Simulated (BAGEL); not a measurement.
# FCI/STO-3G (density fitting with cc-pvqz-jkfit) run of NOF (SMILES O=NF)

Aim: the vertical ionisation energy of NOF at FCI/STO-3G (density fitting with cc-pvqz-jkfit), from 2 runs. 

Program for the calculation: BAGEL 1.2.2.

4 further runs of the same task are left out: 1 that didn't finish, 3 set aside as unsound or not needed. Runs told in other sessions of the task aren't counted.

### 1 Starting point

NOF: 3 atoms, total charge 0, spin state singlet. SMILES: `O=NF`. Geometry: relaxed at PBE0-D4/def2-TZVP.

Bond lengths: O1–N2 1.127 Å, N2–F3 1.483 Å. Angles: O1–N2–F3 110.4°.

### 2 The energy at FCI/STO-3G (density fitting with cc-pvqz-jkfit)

Input file input.json:

```json
{ "bagel" : [

{
  "title" : "molecule",
  "basis" : "sto-3g",
  "df_basis" : "cc-pvqz-jkfit",
  "angstrom" : true,
  "geometry" : [
    { "atom" : "O", "xyz" : [    0.868350,    0.242970,    0.504740 ] },
    { "atom" : "N", "xyz" : [    0.148930,   -0.482540,    0.029910 ] },
    { "atom" : "F", "xyz" : [   -1.017290,    0.239580,   -0.534650 ] }
  ]
},
{
  "title" : "hf"
},
{
  "title" : "fci",
  "nstate" : 1,
  "ncore" : 3
}

]}
```

Command:

```sh
$ BAGEL_NUM_THREADS=1 BAGEL input.json > input.out
```

The program printed:

```text
* using 1 threads per process

  ===============================================================
  ===============================================================

  *** Geometry ***

  { "atom" : "O", "xyz" : [      1.640944,      0.459147,      0.953820 ] },
  { "atom" : "N", "xyz" : [      0.281437,     -0.911868,      0.056522 ] },
  { "atom" : "F", "xyz" : [     -1.922399,      0.452741,     -1.010342 ] },

  Number of auxiliary basis functions:      318

  Since a DF basis is specified, we compute 2- and 3-index integrals:
    o Being stored without compression. Storage requirement is 0.001 GB

  Number of basis functions:       15
  Number of electrons      :       24

    * METHOD: MOLECULE                             0.05

  *** RHF ***

  === Nuclear Repulsion ===
    66.4729216950

      * DIIS with orbital gradients will be used.

  === RHF iteration (sto-3g) ===
      0       -225.37046849          0.04003197           0.00
      1       -225.47118186          0.02055846           0.00
      2       -225.49411030          0.00404336           0.00
      3       -225.49816124          0.00142275           0.00
      4       -225.49845273          0.00040540           0.00
      5       -225.49847500          0.00013160           0.00
      6       -225.49847794          0.00003676           0.00
      7       -225.49847812          0.00000789           0.00
      8       -225.49847813          0.00000312           0.00
      9       -225.49847813          0.00000082           0.00
     10       -225.49847813          0.00000027           0.00
     11       -225.49847813          0.00000007           0.00
     12       -225.49847813          0.00000003           0.00
     13       -225.49847813          0.00000001           0.00
    * SCF iteration converged.

    * Permanent dipole moment:
           (   -0.117536,    -0.050816,    -0.070257) a.u.

    * METHOD: HF                                   0.06

  ---------------------------
        FCI calculation
  ---------------------------

  Performs exactly the same way as Knowles & Handy 1984 CPL

  o alpha-beta strings
      length:           440
  o size of the space
      determinant space:  48400
      spin-adapted space: 15730

  o single displacement lists (alpha)
      length:          7920
  o single displacement lists (beta)
      length:          7920

     guess   0:   closed 111111111...         open ............

  === FCI iteration ===

      0  0      -225.49847813     2.59e-03      0.08
      1  0      -225.64701861     1.25e-03      0.07
      2  0      -225.67200261     6.70e-04      0.07
      3  0      -225.67934710     3.00e-04      0.08
      4  0      -225.68102349     1.60e-04      0.07
      5  0      -225.68167264     1.10e-04      0.07
      6  0      -225.68194511     7.33e-05      0.07
      7  0      -225.68203426     4.18e-05      0.07
      8  0      -225.68206319     2.12e-05      0.07
      9  0      -225.68207005     1.08e-05      0.07
     10  0      -225.68207169     5.01e-06      0.07
     11  0      -225.68207206     2.41e-06      0.07
     12  0      -225.68207215     1.22e-06      0.07
     13  0      -225.68207218     5.70e-07      0.07
     14  0      -225.68207218     3.04e-07      0.07
     15  0      -225.68207218     1.59e-07      0.07
     16  0      -225.68207219     7.14e-08      0.07
     17  0      -225.68207219     2.95e-08      0.07
     18  0      -225.68207219     1.24e-08      0.07
     19  0      -225.68207219     5.44e-09      0.08
    ** throwing out 1 trial vectors **
     20  0      -225.68207219     2.54e-09      0.08
    ** throwing out 1 trial vectors **
     21  0      -225.68207219     1.15e-09      0.08
    ** throwing out 1 trial vectors **
     22  0      -225.68207219     5.57e-10      0.07
    ** throwing out 1 trial vectors **
     23  0      -225.68207219     2.48e-10      0.08
    ** throwing out 1 trial vectors **
     24  0      -225.68207219     1.21e-10      0.07
    ** throwing out 1 trial vectors **
     25  0 *    -225.68207219     5.76e-11      0.07

     * ci vector, state   0, <S^2> = -0.0000
       222222222...    -0.9232661501
       22222222..2.     0.1460539278
       22222.2222..     0.1235782467
       2222222abba.    -0.0791325520
       2222222baab.    -0.0791325520
       2222222a2b..    -0.0783236058
       2222222b2a..    -0.0783236058
       2222222aabb.     0.0703891138
       2222222bbaa.     0.0703891138
       22222a2b22..     0.0611217023
       22222b2a22..     0.0611217023
       2222222.22..     0.0594976129

    * METHOD: FCI                                  1.94

  ===============================================================
```

Wall time 2.2 s (1 thread of Arm Neoverse V1, shared host).

### 3 The doublet cation

Input file fci.json:

```json
{ "bagel": [

{
  "title": "molecule",
  "basis": "sto-3g",
  "df_basis": "cc-pvqz-jkfit",
  "angstrom": "true",
  "geometry": [
    { "atom": "O", "xyz": [    0.868350,    0.242970,    0.504740 ] },
    { "atom": "N", "xyz": [    0.148930,   -0.482540,    0.029910 ] },
    { "atom": "F", "xyz": [   -1.017290,    0.239580,   -0.534650 ] }
  ]
},
{ "title": "hf", "charge": 2 },
{ "title": "fci", "nstate": 1, "charge": 1, "ncore": 3, "nspin": 1 }

]}
```

Command:

```sh
$ BAGEL_NUM_THREADS=1 BAGEL fci.json > fci.out
```

The program printed:

```text
* using 1 threads per process

  ===============================================================
  ===============================================================

  *** Geometry ***

  { "atom" : "O", "xyz" : [      1.640944,      0.459147,      0.953820 ] },
  { "atom" : "N", "xyz" : [      0.281437,     -0.911868,      0.056522 ] },
  { "atom" : "F", "xyz" : [     -1.922399,      0.452741,     -1.010342 ] },

  Number of auxiliary basis functions:      318

  Since a DF basis is specified, we compute 2- and 3-index integrals:
    o Being stored without compression. Storage requirement is 0.001 GB

  Number of basis functions:       15
  Number of electrons      :       24

    * METHOD: MOLECULE                             0.05

  *** RHF ***

  === Nuclear Repulsion ===
    66.4729216950

      * DIIS with orbital gradients will be used.

  === RHF iteration (sto-3g) ===
      0       -224.05701289          0.06104920           0.00
      1       -224.20470325          0.04078329           0.00
      2       -224.28511619          0.00985391           0.00
      3       -224.29342601          0.00734142           0.00
      4       -224.29698229          0.00115551           0.00
      5       -224.29721678          0.00049422           0.00
      6       -224.29725597          0.00022107           0.00
      7       -224.29726537          0.00007246           0.00
      8       -224.29726632          0.00004514           0.00
      9       -224.29726690          0.00002542           0.00
     10       -224.29726707          0.00001910           0.00
     11       -224.29726714          0.00001167           0.00
     12       -224.29726718          0.00000756           0.00
     13       -224.29726721          0.00000450           0.00
     14       -224.29726722          0.00000104           0.00
     15       -224.29726722          0.00000048           0.00
     16       -224.29726722          0.00000035           0.00
     17       -224.29726722          0.00000025           0.00
     18       -224.29726722          0.00000012           0.00
     19       -224.29726722          0.00000007           0.00
     20       -224.29726722          0.00000005           0.00
     21       -224.29726722          0.00000003           0.00
     22       -224.29726722          0.00000002           0.00
     23       -224.29726722          0.00000001           0.00
     24       -224.29726722          0.00000000           0.00
    * SCF iteration converged.

    * Permanent dipole moment:
           (   -0.231072,     0.227645,    -0.102720) a.u.

    * METHOD: HF                                   0.09

  ---------------------------
        FCI calculation
  ---------------------------

  Performs exactly the same way as Knowles & Handy 1984 CPL

  o alpha-beta strings
      length:           715
  o size of the space
      determinant space:  108900
      spin-adapted space: 56628

  o single displacement lists (alpha)
      length:          7920
  o single displacement lists (beta)
      length:         19800

     guess   0:   closed 11111111....         open ........1...

  === FCI iteration ===

      0  0      -225.14129127     1.94e-03      0.15
      1  0      -225.32029165     9.61e-04      0.16
      2  0      -225.35411161     4.93e-04      0.16
      3  0      -225.36329080     2.43e-04      0.16
      4  0      -225.36588046     1.59e-04      0.15
      5  0      -225.36694558     1.28e-04      0.16
      6  0      -225.36765783     9.37e-05      0.16
      7  0      -225.36812838     7.09e-05      0.16
      8  0      -225.36841247     6.19e-05      0.15
      9  0      -225.36859727     6.08e-05      0.15
     10  0      -225.36879372     6.04e-05      0.16
     11  0      -225.36900640     5.58e-05      0.16
     12  0      -225.36915601     3.91e-05      0.16
     13  0      -225.36921690     2.49e-05      0.16
     14  0      -225.36923595     1.45e-05      0.16
     15  0      -225.36924250     8.58e-06      0.17
     16  0      -225.36924480     5.25e-06      0.17
     17  0      -225.36924567     3.14e-06      0.16
     18  0      -225.36924601     1.68e-06      0.16
     19  0      -225.36924611     9.26e-07      0.17
    ** throwing out 1 trial vectors **
     20  0      -225.36924614     5.19e-07      0.17
    ** throwing out 1 trial vectors **
     21  0      -225.36924614     2.84e-07      0.17
    ** throwing out 1 trial vectors **
     22  0      -225.36924615     1.67e-07      0.17
    ** throwing out 1 trial vectors **
     23  0      -225.36924615     9.97e-08      0.17
    ** throwing out 1 trial vectors **
     24  0      -225.36924615     5.64e-08      0.16
    ** throwing out 1 trial vectors **
     25  0      -225.36924615     3.28e-08      0.17
    ** throwing out 1 trial vectors **
     26  0      -225.36924615     1.68e-08      0.17
    ** throwing out 1 trial vectors **
     27  0      -225.36924615     8.26e-09      0.17
    ** throwing out 1 trial vectors **
     28  0      -225.36924615     4.26e-09      0.16
    ** throwing out 1 trial vectors **
     29  0      -225.36924615     2.24e-09      0.16
    ** throwing out 1 trial vectors **
     30  0      -225.36924615     1.23e-09      0.17
    ** throwing out 1 trial vectors **
     31  0      -225.36924615     6.50e-10      0.18
    ** throwing out 1 trial vectors **
     32  0      -225.36924615     3.81e-10      0.17
    ** throwing out 1 trial vectors **
     33  0      -225.36924615     2.35e-10      0.18
    ** throwing out 1 trial vectors **
     34  0      -225.36924615     1.35e-10      0.17
    ** throwing out 1 trial vectors **
     35  0 *    -225.36924615     8.29e-11      0.16

     * ci vector, state   0, <S^2> = 0.7500
       22222222a...     0.8772885547
       2222222a2...    -0.1813449909
       22222a22b.a.     0.0964458301
       2222222ab.a.    -0.0911590219
       2222a222ab..    -0.0893502398
       2222.222a2..     0.0891750704
       22222b22a.a.     0.0889928636
       22222a222...     0.0855628386
       2222b222aa..     0.0846228188
       222a22222...    -0.0753229546
       22222222..a.     0.0688080176
       222222a2.ba.    -0.0667076735
       222b2222a.a.     0.0631834908
       222222.2a2..     0.0625977187
       2222b22a2a..    -0.0613964248
       2222b2a2a2..    -0.0590439048
       2222a2b2a2..    -0.0577811579
       222a22b22a..    -0.0576294309
       222222b2.aa.    -0.0565630688
       2222222ba.a.    -0.0554744969
       222222ba2a..     0.0551170918
       222.2222a.2.     0.0542774267
       22b22222a.a.    -0.0513041687

    * METHOD: FCI                                  5.95

  ===============================================================
```

Run time: 6.3 s. Hardware: 1 thread of Arm Neoverse V1, shared host; peak memory 0.21 GiB.

### 4 Results

Level: FCI/STO-3G (density fitting with cc-pvqz-jkfit), 3 core orbitals frozen.

| quantity | value |
| --- | --- |
| singlet NOF: total energy | -225.68207 Eh |
| doublet cation: total energy | -225.36925 Eh |
| vertical ionisation energy (to the doublet cation) | 8.512 eV |

In words: Removing an electron at fixed nuclei costs 8.51 eV (196 kcal/mol). In a minimal basis such a difference can be off by several eV, whatever the method.
